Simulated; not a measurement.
Results of PBE (plane waves, PAW) for zinc-blende HgTe.

A relaxed, unreconstructed slab of the (110) face has 16 atoms, two equal faces of 31.279 Å² each and an energy of -166349.5845 eV. A bulk cell of 4 atoms with the same orientation and in-plane k mesh has -41587.5044 eV. Energies are extrapolated to zero smearing.

Run with plane-wave cutoff 500 eV, 8×10×1 k mesh (along the axes of the cell as run), Fermi–Dirac smearing 0.05 eV, scalar-relativistic PAW data made under PBE.

Worked out: γ = (E_slab − N E_bulk per atom)/2A = [-166349.5845 − 16 × (-41587.5044/4)]/(2 × 31.279) = 0.0069 eV/Å². With 16.022 J/m² per eV/Å² this is 0.11 J/m², or 0.22 eV per surface cell and face.

The program is a quantum-chemistry and plane-wave code.
